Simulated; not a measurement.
Formic acid, CH₂O₂, as a neutral triplet at a GFN2-xTB geometry of its anion, with a pyramidal carbon (a higher spin typed on purpose: the neutral molecule's ground state is a closed-shell singlet, so this is an excited state).

The input:
Input:
```yaml
crystal:
  periodic: [false, false, false]
  atoms:
    - {symbol: O, position_ang: [0.88165186, -0.79800338, -0.04541124]}
    - {symbol: C, position_ang: [-0.44999146, -0.19581427, 0.20339102]}
    - {symbol: O, position_ang: [-0.57442091, 1.06337156, -0.05525830]}
    - {symbol: H, position_ang: [1.43328073, -0.02488347, -0.20621193]}
    - {symbol: H, position_ang: [-1.19117966, -0.92317640, -0.20877782]}
basis:
  gaussian:
    orbitals: def2-SV_P_.json
hamiltonian:
  xc: blyp
magnetization: {spin_polarized: true, initial_magnetization: 2}
```
The basis file holds def2-SV(P) in the JSON format of the Basis Set Exchange.

**Question.** What does this run give for the total energy, number of basis functions?

**Answer.** 
| Property | Result |
|---|---|
| total energy | -189.407877 Ha |
| number of basis functions | 46 |
